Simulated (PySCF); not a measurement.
# MP2/6-31G run of C2HCl2F (SMILES FC=C(Cl)Cl)

What is the vertical ionisation energy of C2HCl2F at MP2/6-31G? The job is set up through a Python script.

The calculation is run with PySCF 2.14.0.

## 1. Starting point

C2HCl2F has 6 atoms, charge 0, and is taken as a singlet. SMILES: `FC=C(Cl)Cl`. The coordinates come from a GFN2-xTB relaxation.

Bond lengths: F1–C2 1.336 Å, C2–C3 1.329 Å, C3–Cl4 1.714 Å, C3–Cl5 1.714 Å, C2–H6 1.079 Å. Angles: F1–C2–C3 121.8°, C2–C3–Cl4 123.7°, C2–C3–Cl5 120.2°, Cl4–C3–Cl5 116.1°, F1–C2–H6 113.4°, C3–C2–H6 124.8°.

## 2. The energy at MP2/6-31G

Contents of run.py:

```python
from pyscf import gto, mp

system = gto.M(
    atom='''
F    0.377390  -1.455220   1.030310
C    0.337900  -0.177220   0.642990
C   -0.250130   0.193360  -0.490060
Cl  -1.011930  -0.900910  -1.567580
Cl  -0.276230   1.844560  -0.948520
H    0.823010   0.495430   1.332860
''',
    spin=0,
    basis='6-31g',
    max_memory=1860,
    verbose=4,
    charge=0,
)

myscf = system.RHF()
myscf.conv_tol = 1e-10
myscf.kernel()
if not myscf.converged:
    myscf = myscf.newton().run(myscf.mo_coeff, myscf.mo_occ)

pt = mp.MP2(myscf, frozen=13).run()
e_final = pt.e_tot
print('Final energy', e_final)
```

The run is started by

```bash
OMP_NUM_THREADS=1 python run.py
```

The log of the run:

```text
PySCF version 2.14.0

[INPUT] num. atoms = 6
[INPUT] num. electrons = 56
[INPUT] charge = 0
[INPUT] spin (= nelec alpha-beta = 2S) = 0
[INPUT] symmetry False subgroup None
[INPUT] Mole.unit = angstrom
[INPUT] Symbol           X                Y                Z      unit          X                Y                Z       unit  Magmom
[INPUT]  1 F      0.377390000000  -1.455220000000   1.030310000000 AA    0.713163742150  -2.749967250990   1.947003723401 Bohr   0.0
[INPUT]  2 C      0.337900000000  -0.177220000000   0.642990000000 AA    0.638538457491  -0.334897263795   1.215075000834 Bohr   0.0
[INPUT]  3 C     -0.250130000000   0.193360000000  -0.490060000000 AA   -0.472677195537   0.365397443446  -0.926079184604 Bohr   0.0
[INPUT]  4 Cl    -1.011930000000  -0.900910000000  -1.567580000000 AA   -1.912270557231  -1.702473162882  -2.962296878346 Bohr   0.0
[INPUT]  5 Cl    -0.276230000000   1.844560000000  -0.948520000000 AA   -0.521999047389   3.485713220328  -1.792443023672 Bohr   0.0
[INPUT]  6 H      0.823010000000   0.495430000000   1.332860000000 AA    1.555263497778   0.936227013893   2.518740362388 Bohr   0.0

nuclear repulsion = 264.118212555583
number of shells = 31
number of NR pGTOs = 162
number of NR cGTOs = 55
basis = 6-31g
ecp = {}

******** <class 'pyscf.scf.hf.RHF'> ********
method = RHF
initial guess = minao
damping factor = 0
level_shift factor = 0
DIIS = <class 'pyscf.scf.diis.CDIIS'>
diis_start_cycle = 1
diis_space = 8
diis_damp = 0
SCF conv_tol = 1e-10
SCF conv_tol_grad = None
SCF max_cycles = 50
direct_scf = True
direct_scf_tol = 1e-13
Set gradient conv threshold to 1e-05
Initial guess from minao.
init E= -1095.59589868324
  HOMO = -0.196551071627835  LUMO = 0.0908871088079208  gap/eV = 7.82159
cycle= 1 E= -1094.42393207406  delta_E= 1.17  |g|= 0.638  |ddm|=  2.7
  HOMO = -0.446589794483879  LUMO = 0.0137691991029141  gap/eV = 12.52701
cycle= 2 E= -1094.51076260303  delta_E= -0.0868  |g|= 0.423  |ddm|= 1.55
  HOMO = -0.394387126524819  LUMO = 0.113885417658955  gap/eV = 13.83080
cycle= 3 E= -1094.55071854022  delta_E= -0.04  |g|= 0.0508  |ddm|= 0.602
  HOMO = -0.382786156052012  LUMO = 0.131125856764699  gap/eV = 13.98426
cycle= 4 E= -1094.55190708678  delta_E= -0.00119  |g|= 0.0202  |ddm|= 0.14
  HOMO = -0.385270616621923  LUMO = 0.128483561928571  gap/eV = 13.97996
cycle= 5 E= -1094.55207825846  delta_E= -0.000171  |g|= 0.00439  |ddm|= 0.0535
  HOMO = -0.385448945881837  LUMO = 0.128705031963073  gap/eV = 13.99084
cycle= 6 E= -1094.55209307674  delta_E= -1.48e-05  |g|= 0.00138  |ddm|= 0.017
  HOMO = -0.385187908594909  LUMO = 0.128976649733933  gap/eV = 13.99113
cycle= 7 E= -1094.55209405577  delta_E= -9.79e-07  |g|= 0.000318  |ddm|= 0.00413
  HOMO = -0.385194181972814  LUMO = 0.12899246033554  gap/eV = 13.99173
cycle= 8 E= -1094.55209411202  delta_E= -5.63e-08  |g|= 0.000157  |ddm|= 0.00083
  HOMO = -0.385195688064689  LUMO = 0.128993348605078  gap/eV = 13.99180
cycle= 9 E= -1094.55209412076  delta_E= -8.74e-09  |g|= 3.92e-05  |ddm|= 0.000259
  HOMO = -0.385197810628262  LUMO = 0.128987003937441  gap/eV = 13.99168
cycle= 10 E= -1094.55209412205  delta_E= -1.29e-09  |g|= 1.23e-05  |ddm|= 0.000126
  HOMO = -0.385198574523503  LUMO = 0.128984896192334  gap/eV = 13.99164
cycle= 11 E= -1094.55209412217  delta_E= -1.2e-10  |g|= 1.81e-06  |ddm|= 4.33e-05
  HOMO = -0.385198580550008  LUMO = 0.128984707897601  gap/eV = 13.99164
cycle= 12 E= -1094.55209412217  delta_E= -4.09e-12  |g|= 6.77e-07  |ddm|= 5.51e-06
  HOMO = -0.385198465214269  LUMO = 0.12898484400464  gap/eV = 13.99164
Extra cycle  E= -1094.55209412217  delta_E= 2.27e-12  |g|= 3.29e-07  |ddm|= 1.35e-06
converged SCF energy = -1094.55209412217

******** <class 'pyscf.mp.mp2.RMP2'> ********
nocc = 15, nmo = 42
frozen orbitals 13
E(RMP2) = -1094.93553476457  E_corr = -0.383440642398485
E(SCS-RMP2) = -1094.92821189633  E_corr = -0.376117774156718
E_corr(same-spin) = -0.0969357654478422
E_corr(oppo-spin) = -0.286504876950642
Final energy -1094.935534764571
```

Run time: 1.4 s. Hardware: 1 thread of Arm Neoverse V1, shared host; peak memory 0.13 GiB.

## 3. The doublet cation, same level

Contents of job.py:

```python
from pyscf import gto, scf, mp

mol = gto.Mole()
mol.atom = [
    ('F', (0.377390, -1.455220, 1.030310)),
    ('C', (0.337900, -0.177220, 0.642990)),
    ('C', (-0.250130, 0.193360, -0.490060)),
    ('Cl', (-1.011930, -0.900910, -1.567580)),
    ('Cl', (-0.276230, 1.844560, -0.948520)),
    ('H', (0.823010, 0.495430, 1.332860)),
]
mol.max_memory = 1860
mol.basis = '6-31g'
mol.charge = 1
mol.spin = 1
mol.verbose = 3
mol.build()

myscf = scf.UHF(mol)
myscf.conv_tol = 1e-10
myscf.kernel()
if not myscf.converged:
    myscf = myscf.newton().run(myscf.mo_coeff, myscf.mo_occ)

pt = mp.MP2(myscf, frozen=13).run()
e_tot = pt.e_tot
print('E(%s) = %.9f' % ('MP2', e_tot))
```

The run is started by

```bash
OMP_NUM_THREADS=1 python job.py
```

The log of the run:

```text
converged SCF energy = -1094.20104491298  <S^2> = 0.75613953  2S+1 = 2.0061301
E(UMP2) = -1094.57951001791  E_corr = -0.378465104931765
E(SCS-UMP2) = -1094.56774327704  E_corr = -0.366698364056399
E(MP2) = -1094.579510018
```

It took 1.6 s on 1 thread of Arm Neoverse V1, shared host; peak memory 0.13 GiB.

## 4. Summary of results

Level: MP2/6-31G, 13 core orbitals frozen.

| quantity | value |
| --- | --- |
| singlet C2HCl2F: total energy | -1094.93553 Eh |
| singlet C2HCl2F: dipole moment (Hartree–Fock density) | 1.84 D |
| singlet C2HCl2F: HOMO energy (Hartree–Fock orbitals) | -10.48 eV |
| singlet C2HCl2F: LUMO energy (Hartree–Fock orbitals) | 3.51 eV |
| singlet C2HCl2F: HOMO–LUMO gap (Hartree–Fock orbitals) | 13.99 eV |
| singlet C2HCl2F: correlation energy (13 core orbitals frozen) | -383.4 mEh |
| doublet cation: total energy | -1094.57951 Eh |
| doublet cation: HOMO energy (Hartree–Fock orbitals) (highest over α and β) | -18.26 eV |
| doublet cation: LUMO energy (Hartree–Fock orbitals) (lowest over α and β) | -8.56 eV |
| doublet cation: correlation energy (13 core orbitals frozen) | -378.5 mEh |
| doublet cation: ⟨S²⟩ of the reference determinant | 0.756 |
| vertical ionisation energy (to the doublet cation) | 9.688 eV |

Removing an electron at fixed nuclei costs 9.69 eV (223 kcal/mol). Mulliken charges (singlet C2HCl2F) of the mean-field density run from -0.61 on C3 to +0.38 on C2; they depend strongly on the basis.
